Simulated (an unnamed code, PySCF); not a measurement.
A molecule has these computed properties:

```
Property                                                                                                                                                                                               Result
-------------------------------------------------------------------------------------------------------------------------------------------------------------------------------------------------  ----------
mean static polarisability (M06-2X/def2-TZVPD, PySCF; gas phase, geometry B3LYP-D3(BJ)/def2-TZVP)                                                                                                  41.8 bohr³
highest occupied level (M06-2X/def2-TZVPD, PySCF; gas phase, geometry B3LYP-D3(BJ)/def2-TZVP)                                                                                                       -15.96 eV
highest occupied level (PBE0/def2-TZVPD, PySCF; gas phase, geometry PBE0-D3(BJ)/def2-TZVP)                                                                                                          -15.10 eV
vertical electron affinity (to the doublet; negative means unbound) (CCSD(T)/CBS(def2-TZVPPD,def2-QZVPPD), the unnamed code; geometry B3LYP-D3(BJ)/def2-TZVP (unnamed code). Frozen core, no spin-orbit coupling)     6.92 eV
orbital gap (r2SCAN/def2-TZVPD, PySCF; gas phase, geometry PBE0-D3(BJ)/def2-TZVP)                                                                                                                     4.68 eV
highest occupied level (r2SCAN/def2-TZVPD, PySCF; gas phase, geometry PBE0-D3(BJ)/def2-TZVP)                                                                                                        -14.32 eV
mean static polarisability (PBE0/def2-TZVPD, PySCF; gas phase, geometry B3LYP-D3(BJ)/def2-TZVP)                                                                                                    41.2 bohr³
orbital gap (PBE0/def2-TZVPD, PySCF; gas phase, geometry B3LYP-D3(BJ)/def2-TZVP)                                                                                                                      6.04 eV
```

Q: To which candidate do these values belong?
A. Cl2 (SMILES ClCl)
B. ClSn+ (SMILES [Cl][Sn+])
C. HISn (SMILES [SnH][I])
D. H3FSn (SMILES [F][SnH3])

A: B, ClSn+ (SMILES [Cl][Sn+]). The others differ: Cl2 (SMILES ClCl) has highest occupied level -10.06 eV (M06-2X/def2-TZVPD, PySCF; gas phase, geometry PBE0-D3(BJ)/def2-TZVPD) and mean static polarisability 30.7 bohr³ (M06-2X/def2-TZVPD, PySCF; gas phase, geometry PBE0-D3(BJ)/def2-TZVPD); H3FSn (SMILES [F][SnH3]) has highest occupied level -9.42 eV (PBE0/def2-TZVPD, PySCF; gas phase, geometry B3LYP-D3(BJ)/def2-TZVP) and orbital gap 8.47 eV (PBE0/def2-TZVPD, PySCF); HISn (SMILES [SnH][I]) has highest occupied level -6.80 eV (PBE0/def2-TZVPD, PySCF; gas phase, geometry B3LYP-D3(BJ)/def2-TZVP) and mean static polarisability 85.6 bohr³ (PBE0/def2-TZVPD, PySCF).

The unnamed code is a program for electronic structure.
